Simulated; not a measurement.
Input for the program: R-wB97M-V/def2-TZVPPD on NH3 (SMILES N) with ghost functions, monomers drawn apart or pushed together. Files ending in .json are basis or fitting sets from the Basis Set Exchange.

Input:
```yaml
crystal:
  periodic: [false, false, false]
  atoms:
    - {symbol: N, position_ang: [0.81607160, 0.01707183, 5.47008734]}
    - {symbol: H, position_ang: [1.21149958, -0.35328117, 6.32665779]}
    - {symbol: H, position_ang: [0.07044382, 0.65314942, 5.72913878]}
    - {symbol: H, position_ang: [0.38716790, -0.75452029, 4.97014191]}
basis:
  gaussian:
    orbitals: def2-TZVPPD.json
    ghost_atoms:
      - {symbol: C, position_ang: [-0.79871167, 0.06319504, -1.83228020]}
      - {symbol: Se, position_ang: [-0.60524658, 0.35728083, 0.09725114]}
      - {symbol: C, position_ang: [1.31832782, 0.72986739, 0.10269614]}
      - {symbol: H, position_ang: [-0.17823772, -0.77308409, -2.14771730]}
      - {symbol: H, position_ang: [-1.84516937, -0.16982911, -2.01792372]}
      - {symbol: H, position_ang: [-0.52507466, 0.96420178, -2.37730074]}
      - {symbol: H, position_ang: [1.85964807, -0.11303527, -0.32245243]}
      - {symbol: H, position_ang: [1.58658715, 0.85643504, 1.14919283]}
      - {symbol: H, position_ang: [1.52512881, 1.63788108, -0.45972760]}
hamiltonian:
  xc: {name: wB97M-V}
scf: {lower_state_search: off}
```

Output:

```
Functional definition: wB97M-V
[...]
these checks for a lower state are left out or cut short: stability, starts, cluster_reference, orbital_swaps, neighbouring_geometries, increment
integrals: 0.36 GiB planned
1395 factors; their error is unknown
integrals: 0.39 GiB planned
434 factors; integrals over basis functions are off by at most 4.1e-5 eV
mean field: 1.64 GiB planned
mean field evaluation 1: about -1535.2553 eV, gradient 4.5e1 eV
mean field evaluation 2: about -1535.5161 eV, gradient 4.2e1 eV
mean field evaluation 4: about -1538.8895 eV, gradient 2.4e-1 eV
mean field evaluation 8: about -1538.8884 eV, gradient 2.6e-2 eV
mean field -1538.88836604 eV, -56.5531043560 hartree, gradient 4.2e-6 eV, S^2 0.000000; 0 other end points of the search recorded, 0 dependent functions left out
reference -1538.88840492 eV, -56.5531057850 hartree; 5, 5 occupied and 316, 316 virtual orbitals, 1395 factors
Total energy: -1538.88840492 eV, -56.5531057850 hartree
Checks for a lower state left out: stability, starts, cluster_reference, orbital_swaps, neighbouring_geometries, increment
```

The run converged.

Cost: about 9 core-seconds (a rough figure).
